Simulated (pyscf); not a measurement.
This saddle point was located with ωB97X-D3(BJ)/def2-SVP in PySCF.

```
As
H 1 1.8015
H 2 1.1704 1 164.23
Ga 3 1.6969 2 73.22 1 5.11
H 4 1.5493 3 109.29 2 -104.94
H 4 1.5502 5 133.74 3 142.70
Si 1 2.3366 2 112.70 3 -51.00
H 7 1.4880 1 108.48 2 -47.91
H 7 1.4916 8 110.00 6 -55.94
H 7 1.4926 8 109.43 9 -119.26
Si 1 2.3375 2 107.13 3 56.28
H 11 1.4890 1 108.35 2 34.43
H 11 1.4909 12 110.08 5 54.23
H 11 1.4922 12 109.13 13 119.35
```
Charge 0, spin multiplicity 1.

Surface: singlet, charge 0. Lowest wavenumbers (cm⁻¹): 1251i, 20, 98, 115, 129.

Task: Name the species on either side of this saddle.

Result: H₃Si–AsH–SiH₃ + GaH₃ ⇌ H₃Si–As(SiH₃)–GaH₂ + H₂, a four-centre exchange read from left to right: As–H, Ga–H broken and As–Ga, H–H formed. At ωB97M-D3(BJ)/def2-TZVP it lies +0.67 eV from the left side and +1.25 eV from the right (each side as separated species at their lowest minima found). On the reactant side the descent ends in a complex, 0.32 eV under the separated species and 0.72 eV under the saddle at ωB97X-D3(BJ)/def2-TZVP. At the saddle there is also a short Ga–H contact that neither side keeps. At ωB97X-D3(BJ)/def2-TZVP the barrier from the zero used here is 0.39 eV. In the minimum used for H₃Si–As(SiH₃)–GaH₂, gallium also has a short contact to one silicon, which is no ordinary dative bond, as that silicon has no lone pair. One saddle was located; it need not be the lowest between these sides. Elements up to Kr have no core potential and no relativistic terms here.
